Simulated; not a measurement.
**1,2-shift**

Start structure (C$_{2}$H$_{3}$F, singlet), relaxed at PBE0-D4/def2-TZVP:

H1  (0.257, -1.063, 0.667)
C2  (0.301, -0.029, 0.289)
C3  (-0.241, -0.142, -1.081)
F4  (-1.443, 0.393, -1.077)
H5  (1.367, 0.203, 0.234)
H6  (-0.240, 0.637, 0.968)
(Å)

The step: C₂H₃F ([CH3][C][F]) → C₂H₃F (C=CF); bonds formed: H1–C3; bonds broken: H1–C2. Program: an electronic-structure code. Basis: def2-TZVPP and def2-QZVPP. Cores are frozen in the correlated methods. Extrapolation: Hartree–Fock as exp(−7.88 √X), correlation as X^−2.97. Energies below are by CCSD(T) at an estimated basis limit (MP2 extrapolated from triple and quadruple zeta, plus CCSD(T) − MP2 in triple zeta).

Question: What are the electronic barrier and the energy of the step, from the start structure to the end structure? (An estimate is asked for; the value comes from the calculation.)

Answer: The calculation gives: Barrier 0.760 eV; step energy -2.307 eV (downhill); reverse barrier, their difference, 3.067 eV. Barrier and step energy count from the start structure, the reverse barrier from the end structure.

The saddle point: One imaginary mode of 1294i cm⁻¹.
```csv
pair,start (Å),saddle (Å),end (Å)
H1–C3,2.04,1.29,1.08
H1–C2,1.10,1.34,2.14
```

Zero-point energy (harmonic, PBE0-D4): ZPE is 1.118 eV at the start and 1.052 eV at the saddle, so the barrier goes from 0.760 to 0.694 eV.

First-order rate constant out of the start structure at 898 K by transition-state theory, with harmonic vibrational free energies alone and no tunnelling: ΔA‡ = 0.836 eV, so k = (kB T/h) exp(−ΔA‡/kB T) ≈ 10^9 s⁻¹ (an order of magnitude at best: rotation, the number of equivalent paths and anharmonicity are left out).

The T1 diagnostic stays at or below 0.018. The restricted Hartree–Fock reference is unstable towards an unrestricted one at one or more of these structures.

Labels in which every atom is bracketed show which atoms are joined, not bond orders.

For scale, one of the runs: CCSD(T)/def2-TZVPP, 135 basis functions, launched by `dft run in.yaml --threads 2 --pin off --events-out ev --progress --plain --max-ram 4352MiB`. Hardware: 2 CPU threads of an Arm Neoverse V1, shared host. Wall time 11 s; peak host memory 0.73 GiB.
